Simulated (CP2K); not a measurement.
**C2H4OS (thioacetic acid): PM3**

Aim: the vertical ionisation energy of C2H4OS (thioacetic acid) at PM3, from 2 runs. 

The calculation is run with CP2K 2026.2.

3 further runs of the same task are left out: 1 that didn't finish, 2 set aside as unsound or not needed.

### Step 1. Starting point

C2H4OS has 8 atoms, charge 0, and is taken as a singlet. As SMILES, `CC(=O)S`. The coordinates come from a PBE0-D4/def2-TZVP relaxation. This is one conformer, not always the lowest.

Bond lengths: C1–C2 1.502 Å, C2–O3 1.197 Å, C2–S4 1.790 Å, C1–H5 1.089 Å, C1–H6 1.091 Å, C1–H7 1.093 Å, S4–H8 1.343 Å. Angles: C1–C2–O3 124.3°, C1–C2–S4 112.8°, O3–C2–S4 122.9°, C2–C1–H5 109.1°, C2–C1–H6 111.9°, C2–C1–H7 108.4°, C2–S4–H8 94.2°, H5–C1–H6 110.6°, H5–C1–H7 108.7°, H6–C1–H7 108.0°.

### Step 2. The energy at PM3

Input file molecule.xyz:

```xyz
8

C      0.009370     1.055190    -0.001860
C      0.278630    -0.411990    -0.177640
O      1.155120    -0.860900    -0.857880
S     -0.880520    -1.440710     0.717560
H      0.927940     1.610960    -0.185020
H     -0.384160     1.280630     0.989940
H     -0.737970     1.359090    -0.739990
H     -0.368420    -2.592290     0.254890
```

Input file molecule.inp:

```
&GLOBAL
   PROJECT molecule
   RUN_TYPE ENERGY
   PRINT_LEVEL MEDIUM
&END GLOBAL

&FORCE_EVAL
   METHOD QUICKSTEP
   &DFT
      # Quickstep
      &QS
         METHOD PM3
         EPS_DEFAULT 1.0E-10
         &SE
            &COULOMB
               CUTOFF [angstrom] 50
               RC_RANGE [angstrom] 0
            &END COULOMB
            &EXCHANGE
               CUTOFF [angstrom] 50
               RC_RANGE [angstrom] 0
            &END EXCHANGE
         &END SE
      &END QS
      # no periodic images
      &POISSON
         PERIODIC NONE
         POISSON_SOLVER ANALYTIC
      &END POISSON
      # SCF settings
      &SCF
         SCF_GUESS ATOMIC
         EPS_SCF 1.0E-07
         MAX_SCF 150
         ADDED_MOS 8
         &DIAGONALIZATION
            ALGORITHM STANDARD
         &END DIAGONALIZATION
         &MIXING
            METHOD DIRECT_P_MIXING
            ALPHA 0.4
         &END MIXING
      &END SCF
      # extra output
      &PRINT
         &MOMENTS
            PERIODIC F
            REFERENCE COM
            MAX_MOMENT 1
         &END MOMENTS
         &MO ON
            ENERGIES T
            OCCUPATION_NUMBERS T
            NDIGITS 6
            &EACH
               QS_SCF 0
            &END EACH
            ADD_LAST NUMERIC
         &END MO
         &HIRSHFELD OFF
         &END HIRSHFELD
      &END PRINT
   &END DFT
   # atoms, cell and kinds
   &SUBSYS
      # vacuum box
      &CELL
         ABC 18 20.2 17.8
         PERIODIC NONE
      &END CELL
      &TOPOLOGY
         COORD_FILE_NAME molecule.xyz
         COORD_FILE_FORMAT XYZ
         &CENTER_COORDINATES
         &END CENTER_COORDINATES
      &END TOPOLOGY
   &END SUBSYS
&END FORCE_EVAL
```

On the command line:

```
$ OMP_NUM_THREADS=1 cp2k.psmp -i molecule.inp > molecule.out 2>&1
```

The log of the run:

```text
CP2K| version string:                                       CP2K version 2026.2
[...]
 GLOBAL| Method name                                                        CP2K
[...]
 GLOBAL| Run type                                                         ENERGY
[...]
                             - Atoms:                                          8
[...]
                             - Spherical basis functions:                     20
[...]
 Number of electrons:                                                         24
[...]
     1 P_Mix/Diag. 0.40E+00    0.0     0.84184132       -23.0289526439 -2.30E+01
[...]
    23 DIIS/Diag.  0.95E-07    0.0     0.00000007       -28.6076882712 -1.07E-13
  *** SCF run converged in    23 steps ***
  Core-core repulsion energy [eV]:                           1427.05192144686612
  Core Hamiltonian energy [eV]:                             -1212.65598656765928
  Two-electron integral energy [eV]:                        -1985.70144335257783
  Electronic energy [eV]:                                   -2205.50670824394820
  Total energy [eV]:                                         -778.45478679708208
  Atomic reference energy [eV]:                               776.86957066609511
  Heat of formation [kcal/mol]:                               -36.55595530884474
[...]
 SE_DIPOLE| Moment [Debye]          0.43888055      -0.86984984      -0.18078072
 SE_DIPOLE| Derivative [a.u.]       0.00000000       0.00000000       0.00000000
 ENERGY| Total FORCE_EVAL ( QS ) energy [hartree]            -28.607688271227765
[...]
```

It took 0.22 s on 1 thread of Arm Neoverse V2, shared host.

### Step 3. The doublet cation

molecule.xyz is that of step 2.

Input file job.inp:

```
&GLOBAL
    PROJECT_NAME job
    RUN_TYPE ENERGY
    PRINT_LEVEL MEDIUM
&END GLOBAL

&FORCE_EVAL
    METHOD QS
    &DFT
        CHARGE 1
        MULTIPLICITY 2
        UKS T
        &QS
            METHOD PM3
            EPS_DEFAULT 1.0E-10
            &SE
                &COULOMB
                    CUTOFF [angstrom] 50
                    RC_RANGE [angstrom] 0
                &END COULOMB
                &EXCHANGE
                    CUTOFF [angstrom] 50
                    RC_RANGE [angstrom] 0
                &END EXCHANGE
            &END SE
        &END QS
        # no periodic images
        &POISSON
            PERIODIC NONE
            POISSON_SOLVER ANALYTIC
        &END POISSON
        &SCF
            SCF_GUESS ATOMIC
            EPS_SCF 1.0E-07
            MAX_SCF 150
            ADDED_MOS 8
            &DIAGONALIZATION
                ALGORITHM STANDARD
            &END DIAGONALIZATION
            &MIXING
                METHOD DIRECT_P_MIXING
                ALPHA 0.4
            &END MIXING
        &END SCF
        # extra output
        &PRINT
            &MOMENTS
                PERIODIC F
                REFERENCE COM
                MAX_MOMENT 1
            &END MOMENTS
            &MO ON
                ENERGIES T
                OCCUPATION_NUMBERS T
                NDIGITS 6
                &EACH
                    QS_SCF 0
                &END EACH
                ADD_LAST NUMERIC
            &END MO
            &HIRSHFELD OFF
            &END HIRSHFELD
        &END PRINT
    &END DFT
    &SUBSYS
        # vacuum box
        &CELL
            ABC [angstrom] 18 20.2 17.8
            PERIODIC NONE
        &END CELL
        &TOPOLOGY
            COORD_FILE_NAME molecule.xyz
            COORD_FILE_FORMAT XYZ
            &CENTER_COORDINATES
            &END CENTER_COORDINATES
        &END TOPOLOGY
    &END SUBSYS
&END FORCE_EVAL
```

On the command line:

```
$ OMP_NUM_THREADS=1 cp2k.psmp -i job.inp -o job.out
```

The log of the run:

```text
CP2K| version string:                                       CP2K version 2026.2
[...]
 GLOBAL| Method name                                                        CP2K
[...]
 GLOBAL| Run type                                                         ENERGY
[...]
                             - Atoms:                                          8
[...]
                             - Spherical basis functions:                     20
[...]
 Number of electrons:                                                         12
[...]
     1 P_Mix/Diag. 0.40E+00    0.0     0.49889929       -22.5524712899 -2.26E+01
[...]
    32 DIIS/Diag.  0.10E-06    0.0     0.00000008       -28.2519720349 -1.63E-13
  *** SCF run converged in    32 steps ***
  Core-core repulsion energy [eV]:                           1427.05192144686612
  Core Hamiltonian energy [eV]:                             -1166.04517933615966
  Two-electron integral energy [eV]:                        -2059.56399571471820
  Electronic energy [eV]:                                   -2195.82717719351876
  Total energy [eV]:                                         -768.77525574665287
  Atomic reference energy [eV]:                               776.86957066609511
  Heat of formation [kcal/mol]:                               186.65935115523820
[...]
 SE_DIPOLE| Moment [Debye]          2.20323469       1.62608542      -1.53934308
 SE_DIPOLE| Derivative [a.u.]       0.00000000       0.00000000       0.00000000
 ENERGY| Total FORCE_EVAL ( QS ) energy [hartree]            -28.251972034910843
[...]
```

Wall time 0.26 s (1 thread of Arm Neoverse V2, shared host).

### Step 4. Outcome

At PM3:

| quantity | value |
| --- | --- |
| singlet C2H4OS: total energy | -28.60769 Eh |
| singlet C2H4OS: dipole moment | 0.99 D |
| singlet C2H4OS: HOMO energy | -10.05 eV |
| singlet C2H4OS: LUMO energy | -0.21 eV |
| singlet C2H4OS: HOMO–LUMO gap | 9.85 eV |
| singlet C2H4OS: heat of formation | -36.6 kcal/mol |
| doublet cation: total energy | -28.25197 Eh |
| doublet cation: HOMO energy (highest over α and β) | -16.54 eV |
| doublet cation: LUMO energy (lowest over α and β) | -9.30 eV |
| doublet cation: heat of formation | 186.7 kcal/mol |
| vertical ionisation energy (to the doublet cation) | 9.680 eV |

What this shows: The vertical ionisation energy comes to 9.68 eV (934 kJ/mol).
